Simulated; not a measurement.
Cohesive energy (eV/atom) of 21 transition metals, computed with LDA (PAW) and with PBEsol (PAW). The set holds measured phases with no doubt noted on the run or the magnetic state but for the caveats below. 4 more of the class have both values but aren't in it, for one of these reasons: built or high-temperature cells, doubts on the run or the magnetic state, unlike cells, values of zero, layered or molecular crystals. Solids without a value at one level (not run, failed, or a magnetic order lost), or held back for tests, aren't counted.

All rows, in order of the shift (worked out from unrounded values):

```csv
solid,LDA,PBEsol,shift (eV/atom)
hcp Ru,8.78,7.77,-1.01
bcc W,10.18,9.18,-1.01
bcc Mo,8.10,7.12,-0.98
hcp Tc,8.80,7.85,-0.95
fcc Rh,7.60,6.68,-0.91
fcc Ir,9.30,8.39,-0.91
hcp Re,9.66,8.82,-0.84
hcp Co,6.67,5.84,-0.83
hcp Os,10.31,9.49,-0.82
bcc Fe,6.45,5.67,-0.77
bcc Ta,9.58,8.95,-0.63
fcc Pd,5.06,4.44,-0.62
hcp Ti,6.45,5.83,-0.62
hcp Zr,7.41,6.79,-0.62
fcc Ni,6.09,5.47,-0.61
fcc Au,4.33,3.73,-0.60
fcc Ag,3.64,3.09,-0.55
fcc Cu,4.56,4.08,-0.49
hcp Hf,7.53,7.06,-0.46
hcp Sc,4.89,4.54,-0.35
hcp Y,4.92,4.61,-0.31
```

The shift from LDA to PBEsol has a median of -0.63 eV/atom, and eight in ten lie between -0.98 eV/atom and -0.46 eV/atom; PBEsol is the larger in 0 of 21. Each level is at its own cell, so the shift holds the change of volume too.

The program's runs of these crystals have no spin polarisation, but for bcc Fe, hcp Co, fcc Ni.

Density-functional runs with spin start from parallel moments for bcc Fe, parallel moments for hcp Co, parallel moments for fcc Ni.

Spin–orbit coupling is left out, also for the solids with elements from indium on (bcc Ta, hcp Os, bcc W, fcc Ir, hcp Re, hcp Hf, fcc Au); its size isn't shown.

Free atoms are spin-polarised, in the lowest state found; at levels without +SOC their spin–orbit coupling is left out. Each level is taken at its own relaxed cell. The program's density-functional and Hartree–Fock values are scalar-relativistic unless marked +SOC, with PAW data made under PBE.
